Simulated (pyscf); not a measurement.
Structures and frequencies: ωB97X-D3(BJ)/def2-SVP in PySCF.

**Question.** List the bond dissociation enthalpies at 298 K of H₃C–CH₂–C≡N from ωB97M-D3(BJ)/def2-TZVP, from the weakest bond up.

**Answer.** C–C to CH₃• + •H₂C–C≡N: 83.4 kcal/mol; C–H to H₃C–CH•–C≡N + H•: 91.3 kcal/mol; C–H to •H₂C–CH₂–C≡N + H•: 103.2 kcal/mol; C–C to •H₂C–CH₃ + •C≡N: 126.8 kcal/mol. Ring and multiple bonds, and those that leave no two simple radicals, are not listed. The radicals are drawn with the spin at the cut bond; how far it spreads was not checked. •H₂C–CH₂–C≡N lies 12.1 kcal/mol over its isomer H₃C–CH•–C≡N, and others may lie lower still (electronic energy, ωB97M-D3(BJ)). Other isomers of •H₂C–C≡N, •H₂C–CH₃, H₃C–CH•–C≡N were not searched in full and may lie lower.
